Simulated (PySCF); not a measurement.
A side-by-side comparison of computed properties.

First species: ammonia, NH3.
Atom-mapped SMILES: `[NH3:1]` (hydrogens: H2, H3, H4 on N1)

Second species: C₆H₃F₃.
InChI=1S/C6H3F3/c1-2-3-4-5(7)6(8)9/h1,3-4H/b4-3+

Levels: CAM-B3LYP/def2-SVPD for dipole moment, HOMO energy, LUMO energy, HOMO–LUMO gap, static isotropic polarisability and electronic spatial extent ⟨r²⟩ about the centre of nuclear charge; TDDFT CAM-B3LYP/def2-SVPD for lowest singlet excitation; TDA CAM-B3LYP/def2-SVPD for lowest triplet excitation (Tamm–Dancoff). Geometries: GFN2-xTB. Each species is one conformer at its optimised geometry, gas phase, non-relativistic unless stated. Electronic properties by PySCF.

The conformers computed, where there is a choice (atom-mapped SMILES and torsion angles):
- `[CH:1]#[C:2]/[CH:3]=[CH:4]/[C:5]([F:6])=[C:7]([F:8])[F:9]`: C3–C4–C5–F6 0°

Values for the first species:

* Dipole moment: 1.55 D
* HOMO energy: -9.16 eV
* LUMO energy: 1.67 eV
* HOMO–LUMO gap: 10.83 eV
* Lowest singlet excitation: 6.92 eV
* Lowest triplet excitation (Tamm–Dancoff): 6.46 eV
* Static isotropic polarisability: 13.3 au
* Electronic spatial extent ⟨r²⟩ about the centre of nuclear charge: 27 bohr²

Problem. Estimate the same properties for the second species, and the change in each.

Solution. 
```
                                                         property     first      second  second less first
                                                    dipole moment    1.55 D      1.33 D            -0.22 D
                                                      HOMO energy  -9.16 eV    -8.05 eV           +1.11 eV
                                                      LUMO energy   1.67 eV    -0.92 eV           -2.59 eV
                                                    HOMO–LUMO gap  10.83 eV     7.13 eV           -3.70 eV
                                        lowest singlet excitation   6.92 eV     4.90 eV           -2.02 eV
                         lowest triplet excitation (Tamm–Dancoff)   6.46 eV     2.63 eV           -3.83 eV
                                  static isotropic polarisability   13.3 au     85.8 au           +72.5 au
electronic spatial extent ⟨r²⟩ about the centre of nuclear charge  27 bohr²  1588 bohr²        +1561 bohr²
```

On the first: A dipole of 1.55 D is allowed in C3v, and pure rotational transitions are dipole-allowed. The vertical singlet–triplet gap S1 − T1 is 0.46 eV (TDDFT singlet less Tamm–Dancoff triplet; S1: HOMO→LUMO, weight 0.99; T1: HOMO→LUMO, weight 0.98).

On the second: The dipole equals about 4.4 × 10⁻³⁰ C·m (1 D = 3.33564 × 10⁻³⁰ C·m). The principal polarisabilities are 44.6, 62.6 and 150.2 au; their mean is the isotropic value.

Run times: of two timed runs behind this (TDDFT CAM-B3LYP/def2-SVPD; inputs of 4 to 12 atoms), the shorter needed 1 s of wall time and the longer 45 s, on one thread (processor not recorded).
